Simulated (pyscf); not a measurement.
PySCF, gas phase, ωB97X-D3(BJ)/def2-SVP geometries.

**Question.** What is the homolytic dissociation enthalpy (298 K, ωB97M-D3(BJ)/def2-TZVP) of the Al–C bond of H₃C–CH(CH₃)–CH₂–Al(CH₃)–CH₃ (SMILES CC(C)[CH2][Al]([CH3])[CH3]), to •H₂C–CH(CH₃)–CH₃ + [H₃C–Al–CH₃]•?

**Answer.** Al–C to •H₂C–CH(CH₃)–CH₃ + [H₃C–Al–CH₃]•: 3.45 eV. The 7 functionals that were run give +3.02 (r²SCAN) to +3.47 eV (ωB97X-D3(BJ)). The radicals are drawn with the spin at the cut bond; how far it spreads was not checked. •H₂C–CH(CH₃)–CH₃ lies 0.26 eV over its isomer H₃C–C•(CH₃)–CH₃, and others may lie lower still (electronic energy, ωB97M-D3(BJ)). Other isomers of [H₃C–Al–CH₃]• were not searched in full and may lie lower.
